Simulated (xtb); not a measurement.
C$_{2}$H$_{8}$N, charge +3, singlet, geometry from GFN2-xTB of the parent state (a state made from the parent by changing its charge); GFN1-xTB (xtb 6.7.1).

Input for xtb:
```
$ xtb mol.xyz --gfn 1 --chrg 3 --uhf 0 --json

# file mol.xyz
11

C      1.24236279    -0.39750113    -0.00322907
C      0.10487807     0.60216964     0.01031472
N     -1.20786753    -0.12281767    -0.00534211
H      2.18965049     0.13332978     0.00819683
H      1.21540996    -1.04156893     0.87213189
H      1.22024591    -1.01206128    -0.89968502
H      0.14835877     1.25030737    -0.86574484
H      0.14351839     1.22077270     0.90769459
H     -1.27417674    -0.73835213     0.81691315
H     -1.26963260    -0.71062506    -0.84798726
H     -2.00174661     0.52991014     0.00336156
```

Predict the main parts of the log of this xtb run.


```
   ID    Z sym.   atoms
    1    6 C      1, 2
    2    7 N      3
    3    1 H      4-11

           -------------------------------------------------
          |                Calculation Setup                |
           -------------------------------------------------

           -------------------------------------------------
          |                 G F N 1 - x T B                 |
           -------------------------------------------------

          ...................................................
          :                      SETUP                      :
          :.................................................:
          :  # basis functions                  28          :
          :  # atomic orbitals                  28          :
          :  # shells                           22          :
          :  # electrons                        18          :
          :  # halogen bonds                     0          :
          :  max. iterations                   250          :
          :  Hamiltonian                  GFN1-xTB          :
          :  restarted?                      false          :
          :  GBSA solvation                  false          :
          :  PC potential                    false          :
          :  electronic temp.          300.0000000     K    :
          :  accuracy                    1.0000000          :
          :  -> integral cutoff          0.2500000E+02      :
          :  -> integral neglect         0.1000000E-07      :
          :  -> SCF convergence          0.1000000E-05 Eh   :
          :  -> wf. convergence          0.2000000E-04 e    :
          :  Broyden damping             0.4000000          :
          :  net charge                          3          :
          :  unpaired electrons                  0          :
          ...................................................

 iter      E             dE          RMSdq      gap      omega  full diag
   1     -9.4638644 -0.946386E+01  0.601E+00    0.44       0.0  T
   2     -9.4154897  0.483746E-01  0.415E+00    0.00       1.0  T
   3     -9.4315722 -0.160824E-01  0.355E+00    0.69       1.0  T
   4     -9.5457704 -0.114198E+00  0.979E-01    0.40       1.0  T
   5     -9.5518676 -0.609714E-02  0.331E-01    0.26       1.0  T
   6     -9.5524124 -0.544868E-03  0.111E-01    0.14       1.0  T
   7     -9.5524824 -0.699790E-04  0.390E-02    0.17       1.0  T
   8     -9.5524912 -0.884237E-05  0.221E-02    0.16       1.4  T
[...]
         :: total energy              -9.402728817908 Eh    ::
[...]
      -------------------------------------------------------------
                  HL-Gap            0.0059365 Eh            0.1615 eV
             Fermi-level           -1.2127648 Eh          -33.0010 eV

  Mulliken/CM5 charges         n(s)   n(p)   n(d)
     1C     0.03901 -0.10976   1.142  2.819  0.000
     2C     0.15034  0.08303   1.133  2.717  0.000
     3N    -0.21564 -0.82593   1.489  3.727  0.000
     4H     0.27503  0.32736   0.725  0.000  0.000
     5H     0.38952  0.44356   0.610  0.000  0.000
     6H     0.38952  0.44356   0.610  0.000  0.000
     7H     0.38569  0.44878   0.614  0.000  0.000
     8H     0.38569  0.44878   0.614  0.000  0.000
     9H     0.39614  0.57619   0.604  0.000  0.000
    10H     0.39614  0.57619   0.604  0.000  0.000
    11H     0.40857  0.58824   0.591  0.000  0.000

Wiberg/Mayer (AO) data.
largest (>0.10) Wiberg bond orders for each atom

 ---------------------------------------------------------------------------
     #   Z sym  total        # sym  WBO       # sym  WBO       # sym  WBO
 ---------------------------------------------------------------------------
     1   6 C    3.694 --     2 C    1.341     4 H    0.870     5 H    0.605
                             6 H    0.605
     2   6 C    3.833 --     1 C    1.341     3 N    1.025     7 H    0.636
                             8 H    0.636
     3   7 N    3.540 --     2 C    1.025    11 H    0.818     9 H    0.793
                            10 H    0.793
     4   1 H    0.879 --     1 C    0.870
     5   1 H    0.819 --     1 C    0.605
     6   1 H    0.819 --     1 C    0.605
     7   1 H    0.827 --     2 C    0.636
     8   1 H    0.827 --     2 C    0.636
     9   1 H    0.837 --     3 N    0.793
    10   1 H    0.837 --     3 N    0.793
    11   1 H    0.828 --     3 N    0.818
 ---------------------------------------------------------------------------

Topologies differ in total number of bonds
Writing topology from bond orders to xtbtopo.mol

 dipole moment from electron density (au)
     X       Y       Z
   0.1389  -0.1766  -0.0026  total (Debye):    0.571

           -------------------------------------------------
          | TOTAL ENERGY               -9.402728817908 Eh   |
          | GRADIENT NORM               0.177357092803 Eh/α |
          | HOMO-LUMO GAP               0.161541042810 eV   |
           -------------------------------------------------

normal termination of xtb
```
